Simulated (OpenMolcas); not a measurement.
# A workflow on [NH2]− (SMILES [NH2-])

We compute a series of 9 runs (HF/6-31G, CASSCF(8,6)/6-31G, CASPT2(8,6)/6-31G, CASPT2[IPEA 0](8,6)/6-31G, SC-NEVPT2(8,6)/6-31G, PC-NEVPT2(8,6)/6-31G, MC-PDFT[tPBE](8,6)/6-31G, MRCI(8,6)/6-31G, and more) of [NH2]−. 

Program for the calculation: OpenMolcas 26.06.

### Step 1. The system as given

The species is [NH2]− (3 atoms), meant as a singlet with charge -1. As SMILES, `[NH2-]`. The N1–H3 distance was set to 1.798 Å, away from the relaxed value. At this shape a bond of the SMILES string is far longer than usual.

Bond lengths: N1–H2 1.027 Å.

### Step 2. A single-point energy at HF/6-31G (run 1)

step1.input

```
>>> EXPORT MOLCAS_PRINT=2

&GATEWAY
 BasLib=$CurrDir
 BasisSet
 N.6-31G....
 N1 0.949655 0.093415 0.538768 angstrom
 End of Basis
 BasisSet
 H.6-31G....
 H2 0.732955 1.097615 0.526068 angstrom
 H3 -0.467700 -0.598200 -0.324700 angstrom
 End of Basis

&SEWARD

&SCF
 Charge=-1
 PrOrbitals=1 1
```

The basis set 6-31G is read from a file made from the Basis Set Exchange's data (not shown).

Launch:

```sh
$ export MOLCAS_MEM=1860
$ pymolcas step1.input > step1.log
```

Log, shortened:

```text
--- Start Module: gateway ---
[...]
--- Stop Module: gateway /rc=_RC_ALL_IS_WELL_ ---
--- Start Module: seward ---
[...]
      Basis functions           13
--- Stop Module: seward /rc=_RC_ALL_IS_WELL_ ---
--- Start Module: scf ---
[...]
       Convergence after  15 Iterations
[...]
::    Total SCF energy                                -55.3627323226
[...]
      Total spin, S                                     0.0000000000
[...]
      Total electronic charge=   10.000000
      Total            charge=   -1.000000
[...]
      Dipole Moment (debye):
      Origin of the operator (angstrom)=    0.8468    0.1131    0.4836
                   X=  1.6963E+00               Y=  2.5983E+00               Z=  1.2237E+00           Total=  3.3355E+00
      Center of Charge (angstrom)
[...]
--- Stop Module: scf /rc=_RC_ALL_IS_WELL_ ---
[...]
```

It took 1.3 s on 1 thread of Arm Neoverse V2, shared host; peak memory 0.37 GiB.

### Step 3. The energy at CASSCF(8,6)/6-31G (run 2)

step2.input

```
&GATEWAY
  BasLib
  $CurrDir
  BasisSet
  N.6-31G....
  N1 0.949655 0.093415 0.538768 angstrom
  End of Basis
  BasisSet
  H.6-31G....
  H2 0.732955 1.097615 0.526068 angstrom
  H3 -0.467700 -0.598200 -0.324700 angstrom
  End of Basis

&SEWARD

&RASSCF
  FileOrb
  $CurrDir/step1.ScfOrb
  Spin
  1
  Nactel
  8 0 0
  Inactive
  1
  Ras2
  6
  OrbListing
  Nothing
  OrbAppear
  Compact
```

The basis set 6-31G is read from a file made from the Basis Set Exchange's data (not shown).

Launch:

```sh
$ export MOLCAS_MEM=1860
$ pymolcas step2.input > step2.log
```

Log, shortened:

```text
--- Start Module: gateway ---
[...]
--- Stop Module: gateway /rc=_RC_ALL_IS_WELL_ ---
--- Start Module: seward ---
[...]
      Basis functions           13
--- Stop Module: seward /rc=_RC_ALL_IS_WELL_ ---
--- Start Module: rasscf ---
[...]
      Number of active orbitals                  6
[...]
      Spin quantum number                      0.0
[...]
      Active orbitals                            6
[...]
      Number of CSFs                           105
[...]
      Number of root(s) required                 1
[...]
      Convergence after 12 iterations
[...]
      printout of CI-coefficients larger than  0.05 for root  1
      energy=     -55.435145
      conf/sym  111111     Coeff  Weight
             1  222200  -0.95260 0.90745
             3  222020   0.27064 0.07324
            52  202202   0.10506 0.01104
      Natural orbitals and occupation numbers for root  1
      sym 1:   1.995297   1.972212   1.997295   1.847550   0.158296   0.029350
      ************************************************************************************************************************
      *                                                    Final results                                                     *
[...]
::    RASSCF root number  1 Total energy:    -55.43514498
[...]
      Total electronic charge=   10.000000
      Total            charge=   -1.000000
[...]
      Dipole Moment (debye):
      Origin of the operator (angstrom)=    0.8468    0.1131    0.4836
                   X=  6.6465E-01               Y=  1.7957E+00               Z=  5.6308E-01           Total=  1.9958E+00
      Center of Charge (angstrom)
[...]
--- Stop Module: rasscf /rc=_RC_ALL_IS_WELL_ ---
[...]
```

Run time: 1.4 s. Hardware: 1 thread of Arm Neoverse V2, shared host; peak memory 0.37 GiB.

Runs 3 to 5 aren't shown in full; the table further down has their settings and results.

### Step 4. The energy at PC-NEVPT2(8,6)/6-31G (run 6)

step6.inp

```
* H2N NEVPT2

&GATEWAY
 BasLib
 $CurrDir
 BasisSet
 N.6-31G....
 N1 0.949655 0.093415 0.538768 angstrom
 End of Basis
 BasisSet
 H.6-31G....
 H2 0.732955 1.097615 0.526068 angstrom
 H3 -0.467700 -0.598200 -0.324700 angstrom
 End of Basis

&SEWARD

&RASSCF
 FileOrb
 $CurrDir/step2.RasOrb
 Spin
 1
 Nactel
 8 0 0
 Inactive
 1
 Ras2
 6
 OrbListing
 Nothing
 OrbAppear
 Compact

&CASPT2
 PC-NEVPT2
 Frozen
 1
```

The basis set 6-31G is read from a file made from the Basis Set Exchange's data (not shown).

Launch:

```sh
$ export MOLCAS_MEM=1860
$ pymolcas step6.inp > step6.log
```

Log, shortened:

```text
--- Start Module: gateway ---
[...]
--- Stop Module: gateway /rc=_RC_ALL_IS_WELL_ ---
[...]
      Basis functions           13
[...]
--- Start Module: rasscf ---
[...]
      Number of active orbitals                  6
[...]
      Spin quantum number                      0.0
[...]
      Active orbitals                            6
[...]
      Number of CSFs                           105
[...]
      Number of root(s) required                 1
[...]
      Convergence after  4 iterations
[...]
      printout of CI-coefficients larger than  0.05 for root  1
      energy=     -55.435145
      conf/sym  111111     Coeff  Weight
             1  222200  -0.95260 0.90745
             3  222020   0.27064 0.07324
            52  202202   0.10506 0.01104
      Natural orbitals and occupation numbers for root  1
      sym 1:   1.995297   1.972212   1.997295   1.847551   0.158296   0.029350
      ************************************************************************************************************************
      *                                                    Final results                                                     *
[...]
::    RASSCF root number  1 Total energy:    -55.43514498
[...]
      Total electronic charge=   10.000000
      Total            charge=   -1.000000
[...]
      Dipole Moment (debye):
      Origin of the operator (angstrom)=    0.8468    0.1131    0.4836
                   X=  6.6465E-01               Y=  1.7957E+00               Z=  5.6308E-01           Total=  1.9958E+00
      Center of Charge (angstrom)
[...]
--- Stop Module: rasscf /rc=_RC_ALL_IS_WELL_ ---
--- Start Module: caspt2 ---
[...]
 ###    WARNING: User changed nr of frozen orbitals.                         ###
 ###############################################################################
[...]
      E2 (Variational):          -0.0622607886
[...]
      E2 (Variational):          -0.0606160317
      Total energy:             -55.4957610080
[...]
      Reference weight:           0.98004
[...]
::    PC-NEVPT2 Root  1     Total energy:    -55.49740576
[...]
--- Stop Module: caspt2 /rc=_RC_ALL_IS_WELL_ ---
[...]
```

Wall time 1.4 s (1 thread of Arm Neoverse V2, shared host); peak memory 0.37 GiB.

Runs 7 to 8 aren't shown in full; the table further down has their settings and results.

### Step 5. A single-point energy at MRACPF(8,6)/6-31G (run 9)

step9.input

```
&GATEWAY
  BasLib=$CurrDir
  BasisSet
  N.6-31G....
  N1 0.949655 0.093415 0.538768 angstrom
  End of Basis
  BasisSet
  H.6-31G....
  H2 0.732955 1.097615 0.526068 angstrom
  H3 -0.467700 -0.598200 -0.324700 angstrom
  End of Basis

&SEWARD

&RASSCF
  FileOrb=$CurrDir/step2.RasOrb
  Spin=1
  Nactel=8 0 0
  Inactive=1
  Ras2=6
  OrbListing=Nothing
  OrbAppear=Compact

&MOTRA
  LumOrb
  Frozen=1

&GUGA
  Electrons=8
  Spin=1
  Inactive=0
  Active=6
  CIAll=1

&MRCI
  ACPF
```

The basis set 6-31G is read from a file made from the Basis Set Exchange's data (not shown).

Launch:

```sh
$ export MOLCAS_MEM=1860
$ pymolcas step9.input > step9.log
```

Log, shortened:

```text
--- Start Module: gateway ---
[...]
--- Stop Module: gateway /rc=_RC_ALL_IS_WELL_ ---
[...]
      Basis functions           13
[...]
      Number of active orbitals                  6
[...]
      Spin quantum number                      0.0
[...]
      Active orbitals                            6
[...]
      Number of CSFs                           105
[...]
      Number of root(s) required                 1
[...]
      Convergence after  4 iterations
[...]
      printout of CI-coefficients larger than  0.05 for root  1
      energy=     -55.435145
      conf/sym  111111     Coeff  Weight
             1  222200  -0.95260 0.90745
             3  222020   0.27064 0.07324
            52  202202   0.10506 0.01104
      Natural orbitals and occupation numbers for root  1
      sym 1:   1.995297   1.972212   1.997295   1.847551   0.158296   0.029350
      ************************************************************************************************************************
      *                                                    Final results                                                     *
[...]
::    RASSCF root number  1 Total energy:    -55.43514498
[...]
      Dipole Moment (debye):
      Origin of the operator (angstrom)=    0.8468    0.1131    0.4836
                   X=  6.6465E-01               Y=  1.7957E+00               Z=  5.6308E-01           Total=  1.9958E+00
      Center of Charge (angstrom)
[...]
      *** WARNING: Default frozen orbitals is overwritten by user input.
      *** Default values:   1
[...]
--- Start Module: guga ---
[...]
--- Stop Module: guga /rc=_RC_ALL_IS_WELL_ ---
--- Start Module: mrci ---
[...]
       USE THE DEFAULT ACPF G-VALUE GFAC=  0.25000000000000000
[...]
    MR ACPF CALCULATION.
[...]
            REFERENCE CI ENERGY:   -55.43514498
[...]
        ACPF CORRELATION ENERGY:    -0.07457374
                    ACPF ENERGY:   -55.50971872
[...]
      Total electronic charge=   10.000000
      Total            charge=   -1.000000
[...]
  ACPF State   1     Total energy:    -55.50971872
[...]
--- Stop Module: mrci /rc=_RC_ALL_IS_WELL_ ---
[...]
```

Wall time 1.6 s (1 thread of Arm Neoverse V2, shared host); peak memory 0.37 GiB.

### Step 6. Overview of the runs

| run | level | active rule | inactive | energy (Eh) | wall time |
| --- | --- | --- | --- | --- | --- |
| 1 | HF/6-31G | – | – | -55.362732 | 1.3 s |
| 2 | CASSCF(8,6)/6-31G | full valence | 1 | -55.435145 | 1.4 s |
| 3 | CASPT2(8,6)/6-31G | full valence | 1 | -55.500941 | 1.4 s |
| 4 | CASPT2[IPEA 0](8,6)/6-31G | full valence | 1 | -55.501714 | 1.4 s |
| 5 | SC-NEVPT2(8,6)/6-31G | full valence | 1 | -55.495761 | 1.5 s |
| 6 | PC-NEVPT2(8,6)/6-31G | full valence | 1 | -55.497406 | 1.4 s |
| 7 | MC-PDFT[tPBE](8,6)/6-31G | full valence | 1 | -55.662994 | 1.6 s |
| 8 | MRCI(8,6)/6-31G | full valence | 1 | -55.508050 | 1.6 s |
| 9 | MRACPF(8,6)/6-31G | full valence | 1 | -55.509719 | 1.6 s |

### Step 7. Results

| quantity | value |
| --- | --- |
| run 9, MRACPF(8,6)/6-31G: total energy | -55.50972 Eh |

**Reading.** Below the HF energy at the same shape and in the same basis (6-31G): CASSCF(8,6) -72.4 mEh; CASPT2(8,6) -138.2 mEh; CASPT2[IPEA 0](8,6) -139.0 mEh; SC-NEVPT2(8,6) -133.0 mEh; PC-NEVPT2(8,6) -134.7 mEh; MRCI(8,6) -145.3 mEh. Active-space methods hold only the correlation inside their space unless a perturbation or CI step follows. All runs together took 13 s, the longest 1.6 s.
